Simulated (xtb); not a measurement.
CH$_{4}$N (SMILES C[NH]), doublet, geometry from GFN2-xTB. Base run: xtb with GFN2-xTB.

Geometry (Å):
```xyz
6

C      0.0509     0.6066     0.0409
N      0.0021    -0.7864     0.0627
H     -0.9562     1.0580     0.0140
H     -0.4933    -1.1484    -0.7517
H      0.5855     0.9641     0.9222
H      0.5436     0.9917    -0.8690
```
Charge 0, spin multiplicity 2.
All else is at xtb's defaults.
Base energy -6.99477 Eh.

Variants of this job, named by their change:

```tsv
change	ΔE vs base (kcal/mol)	SCF cycles	dipole (D)
base	0.000	9	2.53
charge = -1; multiplicity = 1	-115.7	9	-
charge = 1; multiplicity = 3	341.0	10	-
charge = 0; multiplicity = 4	323.9	10	2.51
charge = 0; multiplicity = 6	724.9	13	1.44
charge = 2; multiplicity = 2	858.2	11	-
charge = 1; multiplicity = 1	331.1	20	-
```

All states are at the same geometry, so the differences are vertical. In GFN-xTB differences between charges lack an empirical shift and aren't ionisation energies, and spin states lack spin polarisation.
